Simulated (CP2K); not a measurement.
**A workflow on H2S3 (SMILES SSS)**

Wanted: a geometry optimisation (GFN1-xTB), then molecular dynamics (GFN1-xTB) of H2S3. 

The calculation is run with CP2K 2026.2.

5 further runs of the same task are left out: 2 that didn't finish, 3 set aside as unsound or not needed.

## (1) Starting point

H2S3 has 5 atoms, charge 0, and is taken as a singlet. As SMILES, `SSS`. The coordinates come from a GFN2-xTB relaxation. This is one conformer, not always the lowest. The run starts from this shape.

Bond lengths: S1–S2 2.050 Å, S2–S3 2.050 Å, S1–H4 1.341 Å, S3–H5 1.341 Å. Angles: S1–S2–S3 108.2°, S2–S1–H4 98.1°, S2–S3–H5 98.2°.

## (2) A structure relaxation at GFN1-xTB (run 1)

The input, job.inp:

```
&GLOBAL
  PROJECT job
  RUN_TYPE GEO_OPT
  PRINT_LEVEL LOW
&END GLOBAL
&FORCE_EVAL
  METHOD QS
  &DFT
    &QS
      METHOD XTB
      EPS_DEFAULT 1.0E-10
      &XTB
        GFN_TYPE TBLITE
        &TBLITE
          METHOD GFN1
        &END TBLITE
        CHECK_ATOMIC_CHARGES F
      &END XTB
    &END QS
    &POISSON
      PERIODIC NONE
      POISSON_SOLVER ANALYTIC
    &END POISSON
    &SCF
      SCF_GUESS ATOMIC
      EPS_SCF 1.0E-07
      MAX_SCF 150
      ADDED_MOS 2
      &DIAGONALIZATION
        ALGORITHM STANDARD
      &END DIAGONALIZATION
      &MIXING
        METHOD DIRECT_P_MIXING
        ALPHA 0.4
      &END MIXING
      &SMEAR ON
        METHOD FERMI_DIRAC
        ELECTRONIC_TEMPERATURE [K] 300
      &END SMEAR
    &END SCF
    &PRINT
      &MOMENTS
        PERIODIC F
        REFERENCE COM
        MAX_MOMENT 1
      &END MOMENTS
      &MULLIKEN OFF
      &END MULLIKEN
      &HIRSHFELD OFF
      &END HIRSHFELD
    &END PRINT
  &END DFT
  &SUBSYS
    &CELL
      ABC 19.5 17.5 18.1
      PERIODIC NONE
    &END CELL
    &COORD
      S     -1.590080    -0.739450     0.075550
      S     -0.375280     0.772530     0.739100
      S      1.544200     0.058570     0.831530
      H     -1.510530    -0.483460    -1.238210
      H      1.931690     0.391810    -0.407970
    &END COORD
    &TOPOLOGY
      &CENTER_COORDINATES
      &END CENTER_COORDINATES
    &END TOPOLOGY
  &END SUBSYS
&END FORCE_EVAL
&MOTION
  &GEO_OPT
    OPTIMIZER BFGS
    MAX_ITER 100
    MAX_FORCE 4.5E-04
    RMS_FORCE 3.0E-04
  &END GEO_OPT
  &PRINT
    &TRAJECTORY
      &EACH
        GEO_OPT 1
      &END EACH
    &END TRAJECTORY
    &FORCES ON
      &EACH
        GEO_OPT 1
      &END EACH
    &END FORCES
    &RESTART OFF
    &END RESTART
    &RESTART_HISTORY OFF
    &END RESTART_HISTORY
  &END PRINT
&END MOTION
```

Launch:

```console
$ OMP_NUM_THREADS=1 cp2k.psmp -i job.inp -o job.out
```

The log of the run (excerpt; [...] marks lines left out):

```text
CP2K| version string:                                       CP2K version 2026.2
[...]
 GLOBAL| Method name                                                        CP2K
[...]
 GLOBAL| Run type                                                        GEO_OPT
[...]
                             - Atoms:                                          5
[...]
                             - Spherical basis functions:                     31
[...]
 Number of electrons:                                                         20
[...]
  *** SCF run converged in     9 steps ***
[...]
 ENERGY| Total FORCE_EVAL ( QS ) energy [hartree]            -12.165455811200163
[...]
 OPT| Step number                                                              0
[...]
 OPT| Total energy [hartree]                                      -12.1654558112
[...]
 OPT| Step number                                                              2
[...]
 OPT| Total energy [hartree]                                      -12.1655158571
[...]
 OPT| Step number                                                              3
[...]
 OPT| Total energy [hartree]                                      -12.1655170154
[...]
 ***                    GEOMETRY OPTIMIZATION COMPLETED                      ***
[...]
  *** SCF run converged in     1 steps ***
[...]
  Fermi energy:                                                -0.28613146036654
[...]
 TB_DIPOLE| Moment [Debye]          0.30703491       0.25076232      -1.53729287
 TB_DIPOLE| Derivative [a.u.]       0.00000000       0.00000000       0.00000000
 ENERGY| Total FORCE_EVAL ( QS ) energy [hartree]            -12.165517015376464
[...]
```

Wall time 0.52 s (1 thread of Arm Neoverse N1, shared host); peak memory 0.14 GiB.

Step by step:

| step | energy from the first frame kept (eV) | largest force (eV/Å) |
| --- | --- | --- |
| 1 | 0.0000 | 0.0772 |
| 2 | -0.0003 | 0.0141 |
| 3 | -0.0003 | 0.0100 |
| 4 | -0.0003 | 0.0100 |

After the run. Bond lengths: S1–S2 2.051 Å, S2–S3 2.051 Å, S1–H4 1.333 Å, S3–H5 1.333 Å. Angles: S1–S2–S3 107.9°, S2–S1–H4 98.5°, S2–S3–H5 98.5°.

(Continued in part 2 of 2.)
